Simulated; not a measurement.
Rock-salt NaF: TO phonon frequency at X by level of theory

No measured value is used here.

| level (code) | value (cm⁻¹) | cell (Å³/atom) |
|---|---|---|
| LDA | ? | 11.41 |
| PBE | 239 | 12.99 |
| PBEsol | 254 | 12.40 |
| r²SCAN | 276 | 12.12 |

Q: Some entries are withheld; supply them.

A: 
- LDA, value (cm⁻¹): 290

Each level is taken at its own relaxed cell. Cutoffs differ between the levels. The program's density-functional and Hartree–Fock values are scalar-relativistic unless marked +SOC, with PAW data made under PBE.
